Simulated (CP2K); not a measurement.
# One shape, several levels: doublet [C2H2]−

Aim: a comparison of 4 runs (UHF/3-21G, AM1, GFN2-xTB, PM3) of doublet [C2H2]−. 

The calculation is run with CP2K 2026.2.

4 further runs of the same task are left out: 4 set aside as unsound or not needed.

## 1. The system as given

[C2H2]−: 4 atoms, total charge -1, spin state doublet. As SMILES of the parent species, `C#C`. The shape is that of a PBE0-D4/def2-TZVP optimisation. That shape belongs to the parent species and isn't relaxed for this state.

Bond lengths: C1–C2 1.197 Å, C1–H3 1.065 Å, C2–H4 1.065 Å. Angles: C1–C2–H4 180.0°, C2–C1–H3 180.0°.

## 2. A single-point energy at UHF/3-21G (run 1)

Contents of job.inp:

```
&GLOBAL
    PROJECT job
    RUN_TYPE ENERGY
    PRINT_LEVEL MEDIUM
&END GLOBAL

&FORCE_EVAL
    METHOD QUICKSTEP
    &DFT
        BASIS_SET_FILE_NAME ./3_21g.basis
        POTENTIAL_FILE_NAME POTENTIAL
        CHARGE -1
        MULTIPLICITY 2
        SPIN_POLARIZED T
        &QS
            METHOD GAPW
            EPS_DEFAULT 1.0E-10
        &END QS
        &MGRID
            CUTOFF 280
            REL_CUTOFF 50
            NGRIDS 4
        &END MGRID
        &POISSON
            PERIODIC NONE
            POISSON_SOLVER WAVELET
        &END POISSON
        &SCF
            SCF_GUESS ATOMIC
            EPS_SCF 1.0E-06
            MAX_SCF 40
            &OT ON
                MINIMIZER DIIS
                PRECONDITIONER FULL_SINGLE_INVERSE
            &END OT
            &OUTER_SCF
                EPS_SCF 1.0E-06
                MAX_SCF 10
            &END OUTER_SCF
        &END SCF
        &XC
            &XC_FUNCTIONAL NONE
            &END XC_FUNCTIONAL
            &HF
                FRACTION 1
                &SCREENING
                    EPS_SCHWARZ 1.0E-10
                    SCREEN_ON_INITIAL_P F
                &END SCREENING
                &INTERACTION_POTENTIAL
                    POTENTIAL_TYPE COULOMB
                &END INTERACTION_POTENTIAL
                &MEMORY
                    MAX_MEMORY 1050
                &END MEMORY
            &END HF
        &END XC
        &PRINT
            &MOMENTS
                PERIODIC F
                REFERENCE COM
                MAX_MOMENT 1
            &END MOMENTS
            &MO_CUBES
                NLUMO 5
                NHOMO -1
                WRITE_CUBE F
            &END MO_CUBES
            &LOWDIN ON
            &END LOWDIN
            &HIRSHFELD OFF
            &END HIRSHFELD
        &END PRINT
    &END DFT
    &SUBSYS
        &CELL
            ABC [angstrom] 13 13 13
            PERIODIC NONE
        &END CELL
        &COORD
            C      6.655500     5.957900     6.700400
            C      6.344500     7.042100     6.299600
            H      6.932200     4.993500     7.056900
            H      6.067800     8.006500     5.943100
        &END COORD
        &KIND C
            BASIS_SET 3-21G
            POTENTIAL ALL
            LEBEDEV_GRID 194
            RADIAL_GRID 100
        &END KIND
        &KIND H
            BASIS_SET 3-21G
            POTENTIAL ALL
            LEBEDEV_GRID 194
            RADIAL_GRID 100
        &END KIND
    &END SUBSYS
&END FORCE_EVAL
```

On the command line:

```
$ OMP_NUM_THREADS=1 cp2k.psmp job.inp > job.out
```

The program printed:

```text
CP2K| version string:                                       CP2K version 2026.2
[...]
 GLOBAL| Method name                                                        CP2K
[...]
 GLOBAL| Run type                                                         ENERGY
[...]
 DFT| Spin unrestricted (spin-polarized) Kohn-Sham calculation               UKS
 DFT| Multiplicity                                                             2
[...]
 DFT| Charge                                                                  -1
[...]
 QS| Method:                                                                GAPW
[...]
 QS| Density cutoff [a.u.]:                                                140.0
[...]
 QS| Relative density cutoff [a.u.]:                                        25.0
[...]
                             - Atoms:                                          4
[...]
                             - Spherical basis functions:                     22
[...]
 Number of electrons:                                                          8
[...]
     1 OT DIIS     0.80E-01    1.8     0.42390099       -75.2604959462 -7.53E+01
[...]
    19 OT DIIS     0.80E-01    1.6     0.00000098       -76.1986011674 -8.40E-11
  *** SCF run converged in    19 steps ***
[...]
  Overlap energy of the core charge distribution:               0.00007548758957
  Self energy of the core charge distribution:                -61.04644115584121
  Core Hamiltonian energy:                                    -13.05727508222140
  Hartree energy:                                              25.40160369252819
  Exchange-correlation energy:                                  0.00000000000000
  Hartree-Fock Exchange energy:                               -11.25257747614220
[...]
                     Mulliken Population Analysis
 #  Atom  Element  Kind  Atomic population (alpha,beta) Net charge  Spin moment
       1     C        1         3.611771     3.025135    -0.636907     0.586636
       2     C        1         3.612065     3.024813    -0.636879     0.587252
       3     H        2         0.388095     0.475012     0.136893    -0.086918
       4     H        2         0.388069     0.475039     0.136893    -0.086970
 # Total charge and spin        8.000000     7.000000    -1.000000     1.000000
[...]
  Dipole moment [Debye]
    X= -0.1538512E-04 Y=  0.8594452E-04 Z= -0.2597227E-04  Total=      0.0000911
[...]
 HOMO - LUMO gap [eV] :   15.584645
 ENERGY| Total FORCE_EVAL ( QS ) energy [hartree]            -76.198601167421799
[...]
```

Wall time 2.7 min (1 thread of Arm Neoverse V1, shared host); peak memory 0.91 GiB.

## 3. The energy at AM1 (run 2)

Contents of molecule.xyz:

```xyz
4

C      0.155500    -0.542100     0.200400
C     -0.155500     0.542100    -0.200400
H      0.432200    -1.506500     0.556900
H     -0.432200     1.506500    -0.556900
```

Contents of molecule.inp:

```
&FORCE_EVAL
   METHOD QS
   &DFT
      CHARGE -1
      MULTIPLICITY 2
      UKS T
      &QS
         METHOD AM1
         EPS_DEFAULT 1.0E-10
         &SE
            &COULOMB
               CUTOFF [angstrom] 50
               RC_RANGE [angstrom] 0
            &END COULOMB
            &EXCHANGE
               CUTOFF [angstrom] 50
               RC_RANGE [angstrom] 0
            &END EXCHANGE
         &END SE
      &END QS
      &POISSON
         PERIODIC NONE
         POISSON_SOLVER ANALYTIC
      &END POISSON
      &SCF
         SCF_GUESS ATOMIC
         EPS_SCF 1.0E-07
         MAX_SCF 40
         &OT
            MINIMIZER DIIS
            PRECONDITIONER FULL_SINGLE_INVERSE
         &END OT
         &OUTER_SCF
            EPS_SCF 1.0E-07
            MAX_SCF 10
         &END OUTER_SCF
      &END SCF
      &PRINT
         &MOMENTS
            PERIODIC F
            REFERENCE COM
            MAX_MOMENT 1
         &END MOMENTS
         &MO_CUBES
            NLUMO 3
            NHOMO -1
            WRITE_CUBE F
         &END MO_CUBES
         &HIRSHFELD OFF
         &END HIRSHFELD
      &END PRINT
   &END DFT
   &SUBSYS
      &CELL
         ABC 12.9 15 13.1
         PERIODIC NONE
      &END CELL
      &TOPOLOGY
         COORD_FILE_NAME molecule.xyz
         COORD_FILE_FORMAT XYZ
         &CENTER_COORDINATES
         &END CENTER_COORDINATES
      &END TOPOLOGY
   &END SUBSYS
&END FORCE_EVAL

&GLOBAL
   PROJECT molecule
   RUN_TYPE ENERGY
   PRINT_LEVEL MEDIUM
&END GLOBAL
```

On the command line:

```
$ OMP_NUM_THREADS=1 cp2k.psmp -i molecule.inp > molecule.out 2>&1
```

The program printed:

```text
CP2K| version string:                                       CP2K version 2026.2
[...]
 GLOBAL| Method name                                                        CP2K
[...]
 GLOBAL| Run type                                                         ENERGY
[...]
                             - Atoms:                                          4
[...]
                             - Spherical basis functions:                     10
[...]
 Number of electrons:                                                          6
[...]
     1 OT DIIS     0.80E-01    0.0     0.25661001        -8.7223387076 -8.72E+00
[...]
    33 OT DIIS     0.80E-01    0.0     0.00000008       -10.2700130913 -3.19E-12
  *** SCF run converged in    33 steps ***
  Core-core repulsion energy [eV]:                            280.86392908788685
  Core Hamiltonian energy [eV]:                              -468.07894958358759
  Two-electron integral energy [eV]:                         -184.49249588770383
  Electronic energy [eV]:                                    -560.32519752743951
  Total energy [eV]:                                         -279.46126843955273
  Atomic reference energy [eV]:                               283.76413713282130
  Heat of formation [kcal/mol]:                                99.22651717720022
[...]
 SE_DIPOLE| Moment [Debye]          0.00000794       0.00000042      -0.00000432
 SE_DIPOLE| Derivative [a.u.]       0.00000000       0.00000000       0.00000000
 *** WARNING in qs_scf_post_se.F:140 :: Printing of MO cube files not ***
 *** implemented for Semi-Empirical method.                           ***
 ENERGY| Total FORCE_EVAL ( QS ) energy [hartree]            -10.270013091312130
[...]
```

It took 1.2 s on 1 thread of Arm Neoverse V1, shared host.

Run 3 isn't shown in full; the table further down has it.

## 4. A single-point energy at PM3 (run 4)

Contents of run.inp:

```
&GLOBAL
 PROJECT run
 RUN_TYPE ENERGY
 PRINT_LEVEL MEDIUM
&END GLOBAL
&FORCE_EVAL
 METHOD QUICKSTEP
 &DFT
  CHARGE -1
  MULTIPLICITY 2
  UKS T
  # Quickstep
  &QS
   METHOD PM3
   EPS_DEFAULT 1.0E-10
   &SE
    &COULOMB
     CUTOFF [angstrom] 50
     RC_RANGE [angstrom] 0
    &END COULOMB
    &EXCHANGE
     CUTOFF [angstrom] 50
     RC_RANGE [angstrom] 0
    &END EXCHANGE
   &END SE
  &END QS
  # isolated system
  &POISSON
   PERIODIC NONE
   POISSON_SOLVER ANALYTIC
  &END POISSON
  # self-consistent field
  &SCF
   SCF_GUESS ATOMIC
   EPS_SCF 1.0E-06
   MAX_SCF 40
   &OT
    MINIMIZER DIIS
    PRECONDITIONER FULL_SINGLE_INVERSE
   &END OT
   &OUTER_SCF
    EPS_SCF 1.0E-06
    MAX_SCF 8
   &END OUTER_SCF
  &END SCF
  # extra output
  &PRINT
   &MOMENTS
    PERIODIC F
    REFERENCE COM
    MAX_MOMENT 1
   &END MOMENTS
   &MO_CUBES
    NLUMO 5
    NHOMO -1
    WRITE_CUBE F
   &END MO_CUBES
   &HIRSHFELD OFF
   &END HIRSHFELD
  &END PRINT
 &END DFT
 # structure
 &SUBSYS
  # vacuum box
  &CELL
   ABC 10.9 13 11.1
   PERIODIC NONE
  &END CELL
  &COORD
   SCALED T
   C    0.51426606   0.45830000   0.51805405
   C    0.48573394   0.54170000   0.48194595
   H    0.53965138   0.38411538   0.55017117
   H    0.46034862   0.61588462   0.44982883
  &END COORD
 &END SUBSYS
&END FORCE_EVAL
```

On the command line:

```
$ OMP_NUM_THREADS=1 cp2k.psmp -i run.inp -o run.out
```

The program printed:

```text
CP2K| version string:                                       CP2K version 2026.2
[...]
 GLOBAL| Method name                                                        CP2K
[...]
 GLOBAL| Run type                                                         ENERGY
[...]
                             - Atoms:                                          4
[...]
                             - Spherical basis functions:                     10
[...]
 Number of electrons:                                                          6
[...]
     1 OT DIIS     0.80E-01    0.0     0.24615718        -8.2084105599 -8.21E+00
[...]
    28 OT DIIS     0.80E-01    0.0     0.00000098        -9.6952293781 -3.12E-10
  *** SCF run converged in    28 steps ***
  Core-core repulsion energy [eV]:                            274.34476302635989
  Core Hamiltonian energy [eV]:                              -434.62238002008019
  Two-electron integral energy [eV]:                         -207.08598238251642
  Electronic energy [eV]:                                    -538.16537121133842
  Total energy [eV]:                                         -263.82060818497848
  Atomic reference energy [eV]:                               267.94617113282135
  Heat of formation [kcal/mol]:                                95.13774922998587
[...]
 SE_DIPOLE| Moment [Debye]          0.00028025       0.00003550      -0.00014478
 SE_DIPOLE| Derivative [a.u.]       0.00000000       0.00000000       0.00000000
 *** WARNING in qs_scf_post_se.F:140 :: Printing of MO cube files not ***
 *** implemented for Semi-Empirical method.                           ***
 ENERGY| Total FORCE_EVAL ( QS ) energy [hartree]             -9.695229378105065
[...]
```

Wall time 1.2 s (1 thread of Arm Neoverse V1, shared host).

## 5. All runs side by side

```tsv
run	level	scheme	SCF convergence threshold	energy (Eh)	wall time
1	UHF/3-21G	GAPW	1e-06	-76.198601	2.7 min
2	AM1	–	1e-07	-10.270013	1.2 s
3	GFN2-xTB	–	1e-07	-5.183415	0.26 s
4	PM3	–	1e-06	-9.695229	1.2 s
```

## 6. What came out

| quantity | value |
| --- | --- |
| run 4: total energy | -9.69523 Eh |
| run 4: heat of formation | 95.1 kcal/mol |

**Reading.** In run 1 the HOMO lies above zero, so the outermost electron may be held by the basis alone. Force-field and semi-empirical energies have zeros of their own, so their totals don't compare. All runs together took 2.8 min, the longest 2.7 min.
